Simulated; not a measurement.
Input (B3LYP-D3(BJ)/def2-TZVP):

Input:
```yaml
crystal:
  periodic: [false, false, false]
  atoms:
    - {symbol: O, position_ang: [-0.18076150, 0.11480469, -0.84354314]}
    - {symbol: C, position_ang: [-0.12627426, 0.07144380, 0.37737971]}
    - {symbol: S, position_ang: [-0.20238526, 0.11496408, 1.88170830]}
    - {symbol: H, position_ang: [0.44402830, -0.30637915, -1.46998104]}
basis:
  gaussian:
    orbitals: def2-TZVP
hamiltonian:
  xc: b3lyp
  dispersion: d3bj
total_charge: 1
relax: {f_tol: 0.002, max_steps: 150}
```

Output:

```
Functional definition: B3LYP
integrals: 0.02 GiB planned
646 factors; their error is unknown
mean field: 0.27 GiB planned
mean field evaluation 1: about -13910.2163 eV, gradient 9.7e1 eV
mean field evaluation 2: about -13826.0873 eV, gradient 2.1e2 eV
mean field evaluation 4: about -13925.9532 eV, gradient 3.5e1 eV
mean field evaluation 8: about -13928.3065 eV, gradient 1.4e-1 eV
mean field evaluation 16: about -13928.3327 eV, gradient 6.6e-5 eV
mean field -13928.33274825 eV, -511.8567875353 hartree, gradient 6.6e-5 eV, S^2 0.000000; 0 other end points of the search recorded, 0 dependent functions left out
the calculation of the forces begins
reference -13928.33293064 eV, -511.8567942378 hartree; 15, 15 occupied and 90, 90 virtual orbitals, 646 factors
relax step   1: F+E_penalty+E_count = -13928.43536274 eV  Δ(F+E_penalty+E_count) = +0.000e0 eV  max|allowed force component| = 5.928e-1 eV/Å  Δτ_max = 0.0000 Å  (27 SCF iters, accepted)
these checks for a lower state are left out or cut short: starts, cluster_reference, orbital_swaps, neighbouring_geometries, increment
integrals: 0.02 GiB planned
646 factors; their error is unknown
mean field: 0.27 GiB planned
mean field -13928.34017914 eV, -511.8570606152 hartree, gradient 2.0e-5 eV, S^2 0.000000; 0 other end points of the search recorded, 0 dependent functions left out
the calculation of the forces begins
reference -13928.34036149 eV, -511.8570673167 hartree; 15, 15 occupied and 90, 90 virtual orbitals, 646 factors
relax step   2: F+E_penalty+E_count = -13928.44295999 eV  Δ(F+E_penalty+E_count) = -7.597e-3 eV  max|allowed force component| = 3.505e-1 eV/Å  Δτ_max = 0.0111 Å  (32 SCF iters, accepted)
these checks for a lower state are left out or cut short: starts, cluster_reference, orbital_swaps, neighbouring_geometries, increment
integrals: 0.02 GiB planned
646 factors; their error is unknown
mean field: 0.27 GiB planned
mean field -13928.35274518 eV, -511.8575224086 hartree, gradient 1.1e-5 eV, S^2 0.000000; 0 other end points of the search recorded, 0 dependent functions left out
the calculation of the forces begins
reference -13928.35292645 eV, -511.8575290702 hartree; 15, 15 occupied and 90, 90 virtual orbitals, 646 factors
relax step   3: F+E_penalty+E_count = -13928.45612043 eV  Δ(F+E_penalty+E_count) = -1.316e-2 eV  max|allowed force component| = 1.699e-1 eV/Å  Δτ_max = 0.0568 Å  (32 SCF iters, accepted)
these checks for a lower state are left out or cut short: starts, cluster_reference, orbital_swaps, neighbouring_geometries, increment
integrals: 0.02 GiB planned
646 factors; their error is unknown
mean field: 0.27 GiB planned
mean field evaluation 32: about -13928.3259 eV, gradient 6.4e-1 eV
mean field -13928.35334761 eV, -511.8575445479 hartree, gradient 2.2e-5 eV, S^2 0.000000; 0 other end points of the search recorded, 0 dependent functions left out
the calculation of the forces begins
reference -13928.35352886 eV, -511.8575512087 hartree; 15, 15 occupied and 90, 90 virtual orbitals, 646 factors
relax step   4: F+E_penalty+E_count = -13928.45673340 eV  Δ(F+E_penalty+E_count) = -6.130e-4 eV  max|allowed force component| = 4.614e-2 eV/Å  Δτ_max = 0.0057 Å  (32 SCF iters, accepted)
these checks for a lower state are left out or cut short: starts, cluster_reference, orbital_swaps, neighbouring_geometries, increment
integrals: 0.02 GiB planned
646 factors; their error is unknown
mean field: 0.27 GiB planned
mean field -13928.35343801 eV, -511.8575478698 hartree, gradient 2.2e-5 eV, S^2 0.000000; 0 other end points of the search recorded, 0 dependent functions left out
the calculation of the forces begins
reference -13928.35361930 eV, -511.8575545322 hartree; 15, 15 occupied and 90, 90 virtual orbitals, 646 factors
relax step   5: F+E_penalty+E_count = -13928.45679485 eV  Δ(F+E_penalty+E_count) = -6.145e-5 eV  max|allowed force component| = 2.326e-2 eV/Å  Δτ_max = 0.0018 Å  (33 SCF iters, accepted)
these checks for a lower state are left out or cut short: starts, cluster_reference, orbital_swaps, neighbouring_geometries, increment
integrals: 0.02 GiB planned
646 factors; their error is unknown
mean field: 0.27 GiB planned
mean field -13928.35343813 eV, -511.8575478741 hartree, gradient 2.2e-5 eV, S^2 0.000000; 0 other end points of the search recorded, 0 dependent functions left out
the calculation of the forces begins
reference -13928.35361942 eV, -511.8575545365 hartree; 15, 15 occupied and 90, 90 virtual orbitals, 646 factors
relax step   6: F+E_penalty+E_count = -13928.45679884 eV  Δ(F+E_penalty+E_count) = -3.990e-6 eV  max|allowed force component| = 1.732e-3 eV/Å  Δτ_max = 0.0002 Å  (33 SCF iters, accepted)
integrals: 0.02 GiB planned
646 factors; their error is unknown
mean field: 0.27 GiB planned
mean field evaluation 64: about -13928.1837 eV, gradient 7.5e0 eV
mean field -13928.35343813 eV, -511.8575478741 hartree, gradient 2.2e-5 eV, S^2 0.000000; 1 other end points of the search recorded, 0 dependent functions left out
the calculation of the forces begins
reference -13928.35361942 eV, -511.8575545365 hartree; 15, 15 occupied and 90, 90 virtual orbitals, 646 factors
Total energy: -13928.45698013 eV, -511.8613529726 hartree
Atom 0 at    -0.211286     0.135711    -0.865401 Å, force     0.000275    -0.000180    -0.001350 eV/Å
Atom 1 at    -0.145163     0.084234     0.362844 Å, force     0.000146    -0.000108     0.001732 eV/Å
Atom 2 at    -0.175551     0.096902     1.860286 Å, force    -0.000043     0.000033    -0.000640 eV/Å
Atom 3 at     0.466607    -0.322014    -1.412166 Å, force    -0.000377     0.000255     0.000259 eV/Å
Dipole moment:     0.281629    -0.189549    -0.342043 e Å
```
